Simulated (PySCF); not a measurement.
# A workflow on Na2 (SMILES [Na][Na])

Aim: a structure relaxation (HF/6-31+G**), then the harmonic vibrations, then the energy (DF-CCSD(T)/def2-QZVP), then the vertical excitations (ADC(2)/TZV) of Na2. 

Program for the calculation: PySCF 2.14.0.

## 1. The system as given

Na2 has 2 atoms, charge 0, and is taken as a singlet. As SMILES, `[Na][Na]`. All atoms were displaced at random from a relaxed shape. The run starts from this shape.

Bond lengths: Na1–Na2 2.815 Å.

## 2. A geometry optimisation at HF/6-31+G(d,p) (Cartesian functions, SS(V)PE water) (run 1)

File job.py:

```python
# 25681-79-2
from pyscf import gto, solvent
from pyscf.geomopt.geometric_solver import kernel as optimise

mol = gto.Mole()
mol.atom = 'Na 0.043293 -0.060807 -0.039012; Na 0.023187 0.062401 2.772722'
mol.verbose = 3
mol.basis = '6-31+g**'
mol.max_memory = 1860
mol.cart = True
mol.spin = 0
mol.charge = 0
mol.build()

hf = mol.RHF()
hf = hf.PCM()
hf.with_solvent.method = 'SS(V)PE'
hf.with_solvent.eps = 78.3553
converged, mol_eq = optimise(hf, maxsteps=100)
print('converged:', converged)
print(mol_eq.tostring())

hf.reset(mol_eq)
mol = mol_eq
hf.kernel()
energy = hf.e_tot
print('E(%s) = %.9f' % ('HF', energy))
```

The run is started by

```
OMP_NUM_THREADS=1 python job.py
```

Log:

```text
maxiter                   100
----------------------------------------------------------
Custom engine selected.
Bonds will be generated from interatomic distances less than 1.20 times sum of covalent radii
Creating artificial bond to isolated atom: 1-2
Creating artificial bond to isolated atom: 2-1
6 internal coordinates being used (instead of 6 Cartesians)
Internal coordinate system (atoms numbered from 1):
Distance 1-2
Translation-X 1-2
Translation-Y 1-2
Translation-Z 1-2
Rotation-A 1-2
Rotation-B 1-2
Rotation-C 1-2
> ===== Optimization Info: ====
> Job type: Energy minimization
> Maximum number of optimization cycles: 100
> Initial / maximum trust radius (Angstrom): 0.100 / 0.300
> Convergence Criteria:
> Will converge when all 5 criteria are reached:
>  |Delta-E| < 1.00e-06
>  RMS-Grad  < 3.00e-04
>  Max-Grad  < 4.50e-04
>  RMS-Disp  < 1.20e-03
>  Max-Disp  < 1.80e-03
> === End Optimization Info ===

Geometry optimization cycle 1
Cartesian coordinates (Angstrom)
 Atom        New coordinates             dX        dY        dZ
  Na   0.043293  -0.060807  -0.039012    0.000000  0.000000  0.000000
  Na   0.023187   0.062401   2.772722    0.000000  0.000000  0.000000

WARN: Mole.unit (angstrom) is changed to Bohr

WARN: PCM is an experimental feature. It is still in testing.
Features and APIs may be changed in the future.

converged SCF energy = -323.681657615898
--------------- PCMRHF_Scanner (+PCM) gradients ---------------
         x                y                z
0 Na    -0.0000915592     0.0005609308     0.0120976415
1 Na     0.0000915592    -0.0005609308    -0.0120976415
----------------------------------------------
cycle 1: E = -323.681657616  dE = -323.682  norm(grad) = 0.0171275
Step    0 : Gradient = 1.211e-02/1.211e-02 (rms/max) Energy = -323.6816576159
Hessian Eigenvalues: 5.00000e-02 5.00000e-02 5.00000e-02 ... 5.00000e-02 5.00000e-02 1.00000e-01

Geometry optimization cycle 2
Cartesian coordinates (Angstrom)
 Atom        New coordinates             dX        dY        dZ
  Na   0.043642  -0.062943  -0.070991    0.000349 -0.002136 -0.031979
  Na   0.022838   0.064537   2.804701   -0.000349  0.002136  0.031979

WARN: PCM is an experimental feature. It is still in testing.
Features and APIs may be changed in the future.

converged SCF energy = -323.682991994675
--------------- PCMRHF_Scanner (+PCM) gradients ---------------
         x                y                z
0 Na    -0.0000775764     0.0004854426     0.0099392190
1 Na     0.0000775764    -0.0004854426    -0.0099392190
----------------------------------------------
cycle 2: E = -323.682991995  dE = -0.00133438  norm(grad) = 0.0140734
Step    1 : Displace = 3.204e-02/3.204e-02 (rms/max) Trust = 1.000e-01 (=) Grad = 9.951e-03/9.951e-03 (rms/max) E (change) = -323.6829919947 (-1.334e-03) Quality = 1.819
Hessian Eigenvalues: 1.78212e-02 5.00000e-02 5.00000e-02 ... 5.00000e-02 5.00000e-02 5.00207e-02

Geometry optimization cycle 3
Cartesian coordinates (Angstrom)
 Atom        New coordinates             dX        dY        dZ
  Na   0.045558  -0.076193  -0.218234    0.001915 -0.013250 -0.147242
  Na   0.020922   0.077787   2.951944   -0.001915  0.013250  0.147242

WARN: PCM is an experimental feature. It is still in testing.
Features and APIs may be changed in the future.

converged SCF energy = -323.686219768923
--------------- PCMRHF_Scanner (+PCM) gradients ---------------
         x                y                z
0 Na    -0.0000117938     0.0001970632     0.0022155143
1 Na     0.0000117938    -0.0001970632    -0.0022155143
----------------------------------------------
cycle 3: E = -323.686219769  dE = -0.00322777  norm(grad) = 0.00314562
Step    2 : Displace = 1.477e-01/1.477e-01 (rms/max) Trust = 1.414e-01 (+) Grad = 2.224e-03/2.224e-03 (rms/max) E (change) = -323.6862197689 (-3.228e-03) Quality = 1.162
Hessian Eigenvalues: 1.38292e-02 5.00000e-02 5.00000e-02 ... 5.00000e-02 5.00002e-02 5.00402e-02

Geometry optimization cycle 4
Cartesian coordinates (Angstrom)
 Atom        New coordinates             dX        dY        dZ
  Na   0.045881  -0.083342  -0.260511    0.000324 -0.007150 -0.042277
  Na   0.020599   0.084936   2.994221   -0.000324  0.007150  0.042277

WARN: PCM is an experimental feature. It is still in testing.
Features and APIs may be changed in the future.

converged SCF energy = -323.686446561607
--------------- PCMRHF_Scanner (+PCM) gradients ---------------
         x                y                z
0 Na     0.0000032758     0.0000922194     0.0006072036
1 Na    -0.0000032758    -0.0000922194    -0.0006072036
----------------------------------------------
cycle 4: E = -323.686446562  dE = -0.000226793  norm(grad) = 0.000868575
Step    3 : Displace = 4.258e-02/4.258e-02 (rms/max) Trust = 2.000e-01 (+) Grad = 6.142e-04/6.142e-04 (rms/max) E (change) = -323.6864465616 (-2.268e-04) Quality = 1.262
Hessian Eigenvalues: 1.00070e-02 4.99954e-02 5.00000e-02 ... 5.00000e-02 5.00000e-02 5.00072e-02

Geometry optimization cycle 5
Cartesian coordinates (Angstrom)
 Atom        New coordinates             dX        dY        dZ
  Na   0.045723  -0.087725  -0.276588   -0.000159 -0.004382 -0.016077
  Na   0.020757   0.089319   3.010298    0.000159  0.004382  0.016077

WARN: PCM is an experimental feature. It is still in testing.
Features and APIs may be changed in the future.

converged SCF energy = -323.686467600291
--------------- PCMRHF_Scanner (+PCM) gradients ---------------
         x                y                z
0 Na     0.0000095213     0.0000589078     0.0000499286
1 Na    -0.0000095213    -0.0000589078    -0.0000499286
----------------------------------------------
cycle 5: E = -323.6864676  dE = -2.10387e-05  norm(grad) = 0.000110033
Step    4 : Displace = 1.628e-02/1.628e-02 (rms/max) Trust = 2.828e-01 (+) Grad = 7.781e-05/7.781e-05 (rms/max) E (change) = -323.6864676003 (-2.104e-05) Quality = 1.095
Hessian Eigenvalues: 8.99963e-03 4.97785e-02 5.00000e-02 ... 5.00000e-02 5.00000e-02 5.00019e-02

Geometry optimization cycle 6
Cartesian coordinates (Angstrom)
 Atom        New coordinates             dX        dY        dZ
  Na   0.045381  -0.090014  -0.278360   -0.000342 -0.002290 -0.001772
  Na   0.021099   0.091608   3.012070    0.000342  0.002290  0.001772

WARN: PCM is an experimental feature. It is still in testing.
Features and APIs may be changed in the future.

converged SCF energy = -323.686468232083
--------------- PCMRHF_Scanner (+PCM) gradients ---------------
         x                y                z
0 Na     0.0000107257     0.0000555683    -0.0000131636
1 Na    -0.0000107257    -0.0000555683     0.0000131636
----------------------------------------------
cycle 6: E = -323.686468232  dE = -6.31793e-07  norm(grad) = 8.21724e-05
Step    5 : Displace = 1.892e-03/1.892e-03 (rms/max) Trust = 3.000e-01 (+) Grad = 5.810e-05/5.810e-05 (rms/max) E (change) = -323.6864682321 (-6.318e-07) Quality = 1.476
Hessian Eigenvalues: 6.69343e-03 3.51055e-02 5.00000e-02 ... 5.00000e-02 5.00000e-02 5.00062e-02

Geometry optimization cycle 7
Cartesian coordinates (Angstrom)
 Atom        New coordinates             dX        dY        dZ
  Na   0.044438  -0.095438  -0.279791   -0.000943 -0.005424 -0.001431
  Na   0.022042   0.097032   3.013501    0.000943  0.005424  0.001431

WARN: PCM is an experimental feature. It is still in testing.
Features and APIs may be changed in the future.

converged SCF energy = -323.686469154048
--------------- PCMRHF_Scanner (+PCM) gradients ---------------
         x                y                z
0 Na     0.0000124121     0.0000523518    -0.0000715660
1 Na    -0.0000124121    -0.0000523518     0.0000715660
----------------------------------------------
cycle 7: E = -323.686469154  dE = -9.21965e-07  norm(grad) = 0.000126621
Step    6 : Displace = 1.729e-03/1.729e-03 (rms/max) Trust = 3.000e-01 (=) Grad = 8.953e-05/8.953e-05 (rms/max) E (change) = -323.6864691540 (-9.220e-07) Quality = 1.669
Hessian Eigenvalues: 2.57161e-03 3.06446e-02 5.00000e-02 ... 5.00000e-02 5.00000e-02 5.00336e-02

Geometry optimization cycle 8
Cartesian coordinates (Angstrom)
 Atom        New coordinates             dX        dY        dZ
  Na   0.040558  -0.116527  -0.281973   -0.003880 -0.021088 -0.002182
  Na   0.025922   0.118121   3.015683    0.003880  0.021088  0.002182

WARN: PCM is an experimental feature. It is still in testing.
Features and APIs may be changed in the future.

converged SCF energy = -323.686471912363
--------------- PCMRHF_Scanner (+PCM) gradients ---------------
         x                y                z
0 Na     0.0000130128     0.0000370604    -0.0001896510
1 Na    -0.0000130128    -0.0000370604     0.0001896510
----------------------------------------------
cycle 8: E = -323.686471912  dE = -2.75831e-06  norm(grad) = 0.000273899
Step    7 : Displace = 3.519e-03/3.519e-03 (rms/max) Trust = 3.000e-01 (=) Grad = 1.937e-04/1.937e-04 (rms/max) E (change) = -323.6864719124 (-2.758e-06) Quality = 1.483
Hessian Eigenvalues: 1.33677e-03 3.22330e-02 5.00000e-02 ... 5.00000e-02 5.00000e-02 5.00388e-02

Geometry optimization cycle 9
Cartesian coordinates (Angstrom)
 Atom        New coordinates             dX        dY        dZ
  Na   0.034415  -0.149071  -0.281528   -0.006143 -0.032544  0.000445
  Na   0.032065   0.150665   3.015238    0.006143  0.032544 -0.000445

WARN: PCM is an experimental feature. It is still in testing.
Features and APIs may be changed in the future.

converged SCF energy = -323.686475482051
--------------- PCMRHF_Scanner (+PCM) gradients ---------------
         x                y                z
0 Na     0.0000023906     0.0000101947    -0.0002594090
1 Na    -0.0000023906    -0.0000101947     0.0002594090
----------------------------------------------
cycle 9: E = -323.686475482  dE = -3.56969e-06  norm(grad) = 0.000367158
Step    8 : Displace = 2.169e-03/2.169e-03 (rms/max) Trust = 3.000e-01 (=) Grad = 2.596e-04/2.596e-04 (rms/max) E (change) = -323.6864754821 (-3.570e-06) Quality = 1.446
Hessian Eigenvalues: 1.01079e-03 2.47015e-02 5.00000e-02 ... 5.00000e-02 5.00000e-02 5.01185e-02

Geometry optimization cycle 10
Cartesian coordinates (Angstrom)
 Atom        New coordinates             dX        dY        dZ
  Na   0.028187  -0.183325  -0.276740   -0.006229 -0.034254  0.004788
  Na   0.038293   0.184919   3.010450    0.006229  0.034254 -0.004788

WARN: PCM is an experimental feature. It is still in testing.
Features and APIs may be changed in the future.

converged SCF energy = -323.686479619275
--------------- PCMRHF_Scanner (+PCM) gradients ---------------
         x                y                z
0 Na    -0.0000086555    -0.0000119791    -0.0002181648
1 Na     0.0000086555     0.0000119791     0.0002181648
----------------------------------------------
cycle 10: E = -323.686479619  dE = -4.13722e-06  norm(grad) = 0.000309239
Step    9 : Displace = 1.299e-03/1.299e-03 (rms/max) Trust = 3.000e-01 (=) Grad = 2.187e-04/2.187e-04 (rms/max) E (change) = -323.6864796193 (-4.137e-06) Quality = 1.449
Hessian Eigenvalues: 1.05309e-03 1.33167e-02 5.00000e-02 ... 5.00000e-02 5.00000e-02 5.01783e-02

Geometry optimization cycle 11
Cartesian coordinates (Angstrom)
 Atom        New coordinates             dX        dY        dZ
  Na   0.024952  -0.203533  -0.269643   -0.003234 -0.020208  0.007097
  Na   0.041528   0.205127   3.003353    0.003234  0.020208 -0.007097

WARN: PCM is an experimental feature. It is still in testing.
Features and APIs may be changed in the future.

converged SCF energy = -323.686482426378
--------------- PCMRHF_Scanner (+PCM) gradients ---------------
         x                y                z
0 Na    -0.0000109109    -0.0000093789    -0.0000623804
1 Na     0.0000109109     0.0000093789     0.0000623804
----------------------------------------------
cycle 11: E = -323.686482426  dE = -2.8071e-06  norm(grad) = 9.05354e-05
Step   10 : Displace = 4.658e-03/4.658e-03 (rms/max) Trust = 3.000e-01 (=) Grad = 6.402e-05/6.402e-05 (rms/max) E (change) = -323.6864824264 (-2.807e-06) Quality = 1.189
Hessian Eigenvalues: 1.22335e-03 9.39784e-03 5.00000e-02 ... 5.00000e-02 5.00000e-02 5.01037e-02

Geometry optimization cycle 12
Cartesian coordinates (Angstrom)
 Atom        New coordinates             dX        dY        dZ
  Na   0.025942  -0.200284  -0.268283    0.000990  0.003249  0.001360
  Na   0.040538   0.201878   3.001993   -0.000990 -0.003249 -0.001360

WARN: PCM is an experimental feature. It is still in testing.
Features and APIs may be changed in the future.

converged SCF energy = -323.686482702975
--------------- PCMRHF_Scanner (+PCM) gradients ---------------
         x                y                z
0 Na    -0.0000093220    -0.0000011038    -0.0000053875
1 Na     0.0000093220     0.0000011038     0.0000053875
----------------------------------------------
cycle 12: E = -323.686482703  dE = -2.76597e-07  norm(grad) = 1.53065e-05
Step   11 : Displace = 1.754e-03/1.754e-03 (rms/max) Trust = 3.000e-01 (=) Grad = 1.082e-05/1.082e-05 (rms/max) E (change) = -323.6864827030 (-2.766e-07) Quality = 1.162
Hessian Eigenvalues: 1.10421e-03 8.89591e-03 4.92609e-02 ... 5.00000e-02 5.00000e-02 5.00000e-02

Geometry optimization cycle 13
Cartesian coordinates (Angstrom)
 Atom        New coordinates             dX        dY        dZ
  Na   0.026847  -0.197253  -0.268385    0.000905  0.003031 -0.000102
  Na   0.039633   0.198847   3.002095   -0.000905 -0.003031  0.000102

WARN: PCM is an experimental feature. It is still in testing.
Features and APIs may be changed in the future.

converged SCF energy = -323.686482729243
--------------- PCMRHF_Scanner (+PCM) gradients ---------------
         x                y                z
0 Na    -0.0000083311     0.0000017493     0.0000024202
1 Na     0.0000083311    -0.0000017493    -0.0000024202
----------------------------------------------
cycle 13: E = -323.686482729  dE = -2.6268e-08  norm(grad) = 1.2516e-05
Step   12 : Displace = 2.694e-04/2.694e-04 (rms/max) Trust = 3.000e-01 (=) Grad = 8.850e-06/8.850e-06 (rms/max) E (change) = -323.6864827292 (-2.627e-08) Quality = 1.239
Hessian Eigenvalues: 1.10421e-03 8.89591e-03 4.92609e-02 ... 5.00000e-02 5.00000e-02 5.00000e-02
Converged! =D

converged: True
Na          0.02684680       -0.19725312       -0.26838497
Na          0.03963320        0.19884712        3.00209497

WARN: PCM is an experimental feature. It is still in testing.
Features and APIs may be changed in the future.

converged SCF energy = -323.686482729243
E(HF) = -323.686482729
```

Run time: 32 s. Hardware: 1 thread of Arm Neoverse V2, shared host; peak memory 0.2 GiB.

Steps, from the record of the run:

```csv
step,energy from the first frame kept (eV),largest force (eV/Å)
0,0.0000,0.6228
1,-0.0363,0.5117
2,-0.1241,0.1144
3,-0.1303,0.0316
4,-0.1309,0.0040
5,-0.1309,0.0030
6,-0.1309,0.0046
7,-0.1310,0.0100
8,-0.1311,0.0133
9,-0.1312,0.0112
10,-0.1313,0.0033
11,-0.1313,0.0006
12,-0.1313,0.0005
```

After the run. Bond lengths: Na1–Na2 3.294 Å.

## 3. Vibrational wavenumbers at HF/6-31+G(d,p) (Cartesian functions, SS(V)PE water) (run 2)

File run.py:

```python
from pyscf import gto, scf, solvent, symm
from pyscf.hessian import thermo

mol = gto.Mole()
mol.atom = 'Na 0.000000 0.000000 -1.647202; Na 0.000000 0.000000 1.647202'
mol.verbose = 3
mol.basis = '6-31+g**'
mol.max_memory = 1860
mol.cart = True
mol.spin = 0
mol.build()

mf = scf.RHF(mol)
mf = mf.PCM()
mf.with_solvent.method = 'SS(V)PE'
mf.with_solvent.eps = 78.3553  # water
mf.kernel()

e_final = mf.e_tot
print('E(%s) = %.9f' % ('HF', e_final))
hess = mf.Hessian().kernel()
modes = thermo.harmonic_analysis(mol, hess)
thermo.dump_normal_mode(mol, modes)
symm.geom.TOLERANCE = 1e-3  # for the symmetry number
th = thermo.thermo(mf, modes['freq_au'], 298.15, 101325)
thermo.dump_thermo(mol, th)
```

The run is started by

```
OMP_NUM_THREADS=1 python run.py
```

Log:

```text
WARN: PCM is an experimental feature. It is still in testing.
Features and APIs may be changed in the future.

converged SCF energy = -323.686475868969
E(HF) = -323.686475869
Mode                                 0
Irrep
Freq [cm^-1]                      143.1474
Reduced mass [au]                  22.9898
Force const [Dyne/A]                0.2776
Char temp [K]                     205.9573
Normal mode                   x     y     z
       0  Na                 0.00  0.00 -0.15
       1  Na                 0.00  0.00  0.15
temperature 298.1500 [K]
pressure 101325.00 [Pa]
Rotational constants [GHz] inf 4.05097 4.05097
Symmetry number 2
Zero-point energy (ZPE) 0.00033 [Eh]   856.212 [J/mol]
                           tot       elec      trans        rot        vib
Entropy [J/mol/K]       231.584      0.000    156.490     63.541     11.554
Cv [J/mol/K]             28.778      0.000     12.472      8.314      7.992
Cp [J/mol/K]             37.092      0.000     20.786      8.314      7.992
Internal energy [J/mol]                      3718.434   2478.956   2576.757
Internal energy [Eh]   -323.68313  -323.68648
Enthalpy [J/mol]                             6197.391   2478.956   2576.757
Enthalpy [Eh]          -323.68219
Gibbs free energy [J/mol]                  -40460.073 -16465.736   -867.942
Gibbs free energy [Eh] -323.70849
```

Wall time 16 s (1 thread of Arm Neoverse V2, shared host); peak memory 0.3 GiB.

(Part 1 of 2 ends here.)
